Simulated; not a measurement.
A nudged elastic band was laid between two geometries of BH5N2 + H2 (10 atoms, charge 0, multiplicity 1).

The calculation used RKS B3LYP-D4/cc-pVDZ.

| Quantity | Value |
| --- | --- |
| movable images | 7 |
| climbing image | yes |
| spring | 5.0 eV/Å² |
| optimiser | quadratic models (default) |
| start path | through a guess of the saddle point |
| force threshold | 0.05 eV/Å |
| iteration limit | 60 |
| end points | relaxed |

Image 0:

```xyz
10
Properties=species:S:1:pos:R:3
B 0.125 -0.479 -0.051
N 0.061 -0.121 1.319
H -0.800 -0.166 1.846
H 0.873 0.050 1.900
N 1.338 -0.531 -0.772
H 2.247 -0.318 -0.379
H 1.369 -0.754 -1.757
H -0.904 -0.741 -0.627
H -0.412 3.168 1.950
H -0.322 2.448 1.710
```

Image 8:

```xyz
10
Properties=species:S:1:pos:R:3
B 0.102 0.550 -0.008
N -0.021 0.370 1.694
H -0.191 -0.611 1.929
H 0.866 0.628 2.133
N 1.247 -0.320 -0.403
H 1.017 -1.097 -1.017
H 2.044 0.165 -0.807
H -1.009 0.177 -0.378
H 0.284 1.759 -0.116
H -0.765 0.934 2.114
```

Which bonds break or form, and what moves?

Bonds broken: H9–H10. Bonds formed: B1–H9, N2–H10. BH5N2 + H2 becomes BH7N2.

What energy profile does the band end with?

It converged. The highest image is number 5 of 0 to 8, 207.0 kJ/mol above the first end and 149.4 kJ/mol above the last; the last end lies 57.6 kJ/mol above the first. The profile has 2 maxima (images 5, 7) with wells between them (image 6): this band takes more than one step, which may be the mechanism or a detour left from its start path. Neighbouring images differ by up to 1.5 eV, so the band resolves the path poorly. A vibrational analysis at the climbing image gives one clearly imaginary mode, 1501i cm⁻¹: a first-order saddle point. The orbitals stay closed-shell, which can raise the energy where a bond breaks towards radicals; this wasn't checked here.

```
image  path coordinate (Å)  energy (kJ/mol)  H9–H10 (Å)  B1–H9 (Å)  N2–H10 (Å)
    0                 0.00              0.0        0.76       4.19        2.63
    1                 0.75              0.7        0.76       3.88        2.63
    2                 1.51              2.5        0.76       3.50        2.64
    3                 2.26              8.9        0.76       2.90        2.48
    4                 3.02             58.1        0.77       2.19        1.96
    5                 3.77            207.0        1.06       1.49        1.29
    6                 5.43             58.8        2.46       1.23        1.02
    7                 7.09             91.7        2.42       1.23        1.02
    8                 8.75             57.6        2.60       1.23        1.02
```

What is the geometry of the highest image?


```xyz
10
Properties=species:S:1:pos:R:3:forces:R:3
B 0.043 0.299 0.143 0.00 0.00 0.00
N -0.039 0.133 1.722 0.00 0.00 0.00
H -0.824 -0.399 2.096 0.00 0.00 0.00
H 0.829 -0.142 2.179 0.00 0.00 0.00
N 1.181 -0.307 -0.518 0.00 0.00 0.00
H 2.112 -0.119 -0.154 0.00 0.00 0.00
H 1.203 -0.234 -1.532 0.00 0.00 0.00
H -1.040 0.199 -0.385 0.00 0.00 0.00
H 0.135 1.780 0.317 0.00 0.00 0.00
H -0.026 1.345 1.273 0.00 0.00 0.00
```

Run time: 7 min on 1 thread of Intel(R) Xeon(R) 6975P-C (Granite Rapids), with other jobs on the host, peak memory 0.16 GiB.
